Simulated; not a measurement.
Input (HSE06/def2-TZVPD):

Input:
```yaml
crystal:
  periodic: [false, false, false]
  atoms:
    - {symbol: C, position_ang: [0.03001831, 0.38890657, 0.00079542]}
    - {symbol: C, position_ang: [1.23978496, -0.08731897, -0.00655119]}
    - {symbol: F, position_ang: [-1.07186953, -0.39122524, 0.00452518]}
    - {symbol: H, position_ang: [-0.22543144, 1.44614772, 0.00468087]}
    - {symbol: H, position_ang: [2.25343763, 0.26535385, -0.01087281]}
basis:
  gaussian:
    orbitals: def2-TZVPD
hamiltonian:
  xc: {name: HSE06}
magnetization: {spin_polarized: true, initial_magnetization: 1}
output: {forces: true}
```

Output:

```
Functional definition: HSE06
integrals: 0.04 GiB planned
647 factors; their error is unknown
integrals: 0.07 GiB planned
77 factors; integrals over basis functions are off by at most 3.1e-6 eV
mean field: 0.49 GiB planned
mean field evaluation 1: about -4813.7283 eV, gradient 2.5e1 eV
mean field evaluation 2: about -4813.9519 eV, gradient 2.3e1 eV
mean field evaluation 4: about -4816.6353 eV, gradient 2.5e0 eV
mean field evaluation 8: about -4816.6636 eV, gradient 1.4e-1 eV
mean field evaluation 16: about -4816.6684 eV, gradient 1.1e-4 eV
mean field -4816.66842943 eV, -177.0092999266 hartree, gradient 3.6e-5 eV, S^2 0.763704; 0 other end points of the search recorded, 0 dependent functions left out
the calculation of the forces begins
reference -4816.66847124 eV, -177.0093014629 hartree; 12, 11 occupied and 120, 121 virtual orbitals, 647 factors
Total energy: -4816.66847124 eV, -177.0093014629 hartree
Atom 0 at     0.030018     0.388907     0.000795 Å, force    -0.329092    -0.228203     0.001126 eV/Å
Atom 1 at     1.239785    -0.087319    -0.006551 Å, force    -0.062111    -0.059062     0.000173 eV/Å
Atom 2 at    -1.071870    -0.391225     0.004525 Å, force     0.346589     0.216466    -0.001244 eV/Å
Atom 3 at    -0.225431     1.446148     0.004681 Å, force    -0.002208     0.038876     0.000106 eV/Å
Atom 4 at     2.253438     0.265354    -0.010873 Å, force     0.046821     0.031923    -0.000161 eV/Å
Dipole moment:     0.251826     0.303154    -0.000548 e Å
```

It need not be the lowest isomer of its formula.
